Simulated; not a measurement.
A calculation on 1T (CdI2-type) HfTe2 returned lattice constant a 3.889 Å, lattice parameter c 6.574 Å, equilibrium volume per atom 28.71 Å³/atom, cohesive energy 5.00 eV/atom, formation enthalpy -0.815 eV/atom.

### Question
Which level of theory produced these numbers?
(A) PBE
(B) LDA
(C) PBE-D3(BJ)
(D) PBEsol-D3(BJ)

### Answer
C, PBE-D3(BJ)

The others give: LDA 3.837 Å, 6.507 Å, 27.65 Å³/atom, 5.51 eV/atom, -0.816 eV/atom; PBE 3.979 Å, 7.209 Å, 32.95 Å³/atom, 4.57 eV/atom, -0.826 eV/atom; PBEsol-D3(BJ) 3.784 Å, 6.405 Å, 26.48 Å³/atom, 5.52 eV/atom, -0.809 eV/atom.

Unless a cell is named, each level is at its own relaxed cell (LDA 27.65, PBE 32.91, PBE-D3(BJ) 28.71, PBEsol-D3(BJ) 26.48 Å³/atom).

Caveats: LDA has no dispersion term either, though it tends to give short spacings of layers, chains or molecules (LDA); the cell comes from a level without a dispersion term, which matters for the spacing of layers, chains or molecules (PBE); the relaxation could not lower the start's symmetry, so the cell can be a saddle point above a distorted one (LDA, PBE, PBEsol-D3(BJ), PBE-D3(BJ)). The program's density-functional and Hartree–Fock values are scalar-relativistic unless marked +SOC, with PAW data made under PBE.
